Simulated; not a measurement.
## How the smallest direct gap on the k points sampled of chalcopyrite CuGaS₂ moves with the method

No measured value is used here.

| level (code) | value (eV) | cell (Å³/atom) |
|---|---|---|
| LDA+SOC | … | 18.75 |
| BLYP | … | 18.75 |
| PBEsol+SOC | 0.66 | 18.75 |
| PBEsol-D3(BJ) | 0.95 | 17.76 |
| r²SCAN+SOC | 1.12 | 18.75 |
| r²SCAN+rVV10 | 1.28 | 18.38 |
| HSE06 | 2.15 | 18.95 |

Complete the blanks.


- LDA+SOC, value (eV): 0.61
- BLYP, value (eV): 0.72

Computed values are for a static lattice. Levels without +SOC have no spin–orbit coupling; where heavier elements are present it shifts gaps, mostly down, and can invert bands.  Values are at the measured cell (atoms relaxed with PBEsol); PBEsol-D3(BJ) at the level's own equilibrium cell; r²SCAN+rVV10 at the level's own relaxed cell; HSE06 at the level's own equilibrium cell. Cutoffs and k meshes differ between the levels. The program's density-functional and Hartree–Fock values are scalar-relativistic unless marked +SOC, with PAW data made under PBE.
